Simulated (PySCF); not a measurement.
## Identify the compound

Molecular formula: C4H11N. Simulated spectra:

1H NMR (600 MHz, computed): δ 1.07 (s, 9H), 0.25 (br s, 2H).

13C{1H} NMR (computed): δ 46.3, 34.1.

Computed data (PySCF): structure optimised with PBE0-D3(BJ)/def2-SVP, PBE0/pcSseg-1 with gauge-including orbitals, spin–spin couplings from B3LYP/pcJ-1 (spin–dipole term only in couplings to heteroatoms). One computed conformer, non-relativistic Hamiltonian, rapidly exchanging positions averaged, no solvent model.

Shifts are taken against calculated references (same method and geometry level): 1H (σref 31.27) and 13C (σref 184.41) against TMS.

Which candidate is it?
A. CC(C)(C)N
B. CCN(C)C
C. CNC(C)C
D. CC(C)CN

## Answers

A. 

- The formula gives 0 degrees of unsaturation.
- 2 carbon signals for 4 carbons: some carbons are equivalent by symmetry or fast rotation.
- Carbon types of the structure: 1 × C, 3 × CH3, leaving 2 H on heteroatoms.
- δC 46.3: fully substituted sp3 carbon bonded to N; pulled downfield by the heteroatom.
- δC 34.1: methyl carbon; a saturated carbon with 1 carbon neighbour and no heteroatom attached.
- δH 1.07: hydrogen on a methyl carbon.
- δH 0.25: hydrogen on an amine nitrogen; labile proton, position sensitive to the medium.

The others: CNC(C)C would give 3 carbon signals, not 2; CC(C)CN would give 3 carbon signals, not 2; CCN(C)C would give 3 carbon signals, not 2.

OH/NH shifts are gas-phase values; hydrogen bonding in solution moves them, usually downfield. Shifts are as computed. Against solution values, carbons near 30 ppm lie about +2 ppm off and those near 130 ppm about +5 ppm. Of 1211 compounds with measured shifts, 218 miss one by over three times the rms of a fit or turn the order of signals round; such compounds aren't used in these exercises.

Wall-clock times with 16 atoms in the input: PBE0/pcSseg-1 NMR shielding (4 runs), 12 to 18 s each; B3LYP/pcJ-1 indirect spin-spin coupling, 38 s. They ran on one thread (processor not recorded). This isn't a like-for-like benchmark.
